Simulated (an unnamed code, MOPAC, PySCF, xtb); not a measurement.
Pair of molecules: H2O (SMILES O) (first 3 atoms) with ClF (SMILES FCl); geometry from B3LYP-D3(BJ)/def2-TZVP.
(charge 0, multiplicity 1):
```tsv
atom	x (Å)	y (Å)	z (Å)
O	-0.3291	0.4642	0.0271
H	-0.7149	-0.3333	-0.3545
H	0.5468	0.5502	-0.3677
F	0.3884	-0.5025	3.9660
Cl	0.0851	-0.0926	2.3757
```

```
level                                                                 interaction energy (meV)  minus MP2/CBS(aug-cc-pV(T+d)Z, aug-cc-pV(Q+d)Z) + ΔCCSD(T)/aug-cc-pV(T+d)Z  cost
--------------------------------------------------------------------  ------------------------  --------------------------------------------------------------------------  ----
PM7                                                                                      -53.8                                                                       179.2     -
GFN1-xTB                                                                                -225.0                                                                         7.9     -
GFN2-xTB                                                                                -213.4                                                                        19.6     -
HF/3-21G (no counterpoise)                                                              -309.5                                                                       -76.6     -
BP86/6-31G* (no counterpoise)                                                           -432.5                                                                      -199.6     -
B3LYP/6-31G*                                                                            -291.4                                                                       -58.5     -
B3LYP/6-31G* (no counterpoise)                                                          -380.0                                                                      -147.1     -
PBE0/def2-TZVPPD                                                                        -284.9                                                                       -52.0    ×1
BHLYP-D4/def2-TZVPPD                                                                    -267.9                                                                       -35.0    ×2
M06-2X/6-31G* (no counterpoise)                                                         -372.9                                                                      -140.0     -
MP2/6-31G*                                                                              -193.2                                                                        39.7     -
MP2/6-31G* (no counterpoise)                                                            -299.0                                                                       -66.1     -
SCS-MP2/aug-cc-pV(T+d)Z                                                                 -186.9                                                                        46.0     -
MP2/CBS(aug-cc-pV(T+d)Z, aug-cc-pV(Q+d)Z) + ΔCCSD(T)/aug-cc-pV(T+d)Z                    -232.9                                                                         0.0   ×50
```

 The comparison column counts from a level with limits of its own.

The rows run from -432.5 (BP86/6-31G* (no counterpoise)) to -53.8 meV (PM7).

Counterpoise-corrected where a basis set is named; no monomer relaxation. Rows marked so take none.

Correlated levels freeze the cores. CBS(a, b) extrapolates the correlation energy as X⁻³ and adds the Hartree–Fock energy of set b. Rows in 3-21G, 6-31G* carry no dispersion term and start afresh at each structure (6-31G* with six Cartesian d functions). MP2/6-31G* freezes PySCF's default core. The state that PM7 reach isn't checked; PM7 holds dispersion and hydrogen-bond terms.

Programs: the unnamed code with Gaussian orbitals; MOPAC for PM7 (differences of heats of formation); PySCF for 3-21G rows, 6-31G* rows, the dispersion terms; xtb for the GFN methods.

Costs are rough ratios of core time to PBE/def2-TZVPPD (about 2.9 s over the structures, on one shared machine); a dash marks a level with no comparable run of its own.
